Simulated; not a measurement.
A made-up structure of C3H2S, closed shell:

| atom | x (Å) | y (Å) | z (Å) |
| --- | --- | --- | --- |
| S1 | -2.0541 | 1.2797 | 1.0911 |
| C2 | -0.6566 | 0.4090 | 0.3486 |
| C3 | 0.8826 | 0.0365 | 0.2761 |
| C4 | -0.0283 | -0.5686 | -0.7297 |
| H5 | 2.0104 | 0.1402 | 0.7013 |
| H6 | -0.1539 | -1.2968 | -1.6875 |

It is relaxed with PBE-D4/def2-SVP and then PBE0-D4/def2-TZVP. Atoms count as bonded within 1.22 times the sum of their covalent radii (H–H: 0.88 Å). The end point is not checked to be a true minimum.

Question: Does its bonding change? (A judgement: the text doesn't fix the answer.)

Answer: By the calculation: No: no bond forms or breaks.

Where it ends: The first stage lowers the energy by 1.79 eV in 5 steps. It ends as C₃H₂S (S=c1cc1):
```xyz
6
angstrom
S -1.8340 1.1426 0.9741
C -0.5861 0.3651 0.3113
C 0.7882 0.0324 0.2464
C -0.0253 -0.5077 -0.6516
H 1.7949 0.1254 0.6265
H -0.1377 -1.1579 -1.5067
```

For scale, one of the runs: PBE0-D4/def2-TZVP relaxation, 142 basis functions, launched by `dft run in.yaml --threads 2 --pin off --events-out ev --progress --plain --max-ram 4352MiB`. Hardware: 2 CPU threads of an Intel Xeon Platinum 8259CL, shared host. Wall time about 20 s.
